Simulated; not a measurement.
System: antifluorite Na₂Se. Method: G0W0@PBEsol+SOC (hard PAW, contour deformation, complete-basis limit, spin–orbit shift from PBEsol).

Numerical settings: largest k mesh 6×6×6 (not extrapolated in the mesh).

Cell (measured lattice):

Na2Se is modelled in the cubic space group Fm-3m (No. 225), the anti-fluorite structure, Pearson symbol cF12. Lattice parameters: a = 6.809 Å, b = 6.809 Å, c = 6.809 Å, α = 90.00°, β = 90.00°, γ = 90.00°. Na on 8c is coordinated by 4 Se at 2.948 Å (tetrahedral). Se on 4a sees 8 Na at 2.948 Å (cubic). (Neighbours: up to the widest gap in distance over summed covalent radii, below 1.35, at either atom; cation-cation and far metal-metal contacts left out.)
(The calculation used a cell of 3 atoms; values per cell refer to that cell.)

Question: What does this level give for the band gap?

Answer: 
- band gap = 3.49 eV ± 0.02

Note: spin–orbit coupling enters as the shift of the gap found with a semilocal functional; cell and atoms aren't relaxed at this level.

A ± joins the spread of the basis fit and the last step in the k mesh; it leaves out the method's own miss.

The computed numbers hold no vibrational or temperature effects.

It cost roughly 80 core-minutes of CPU time.
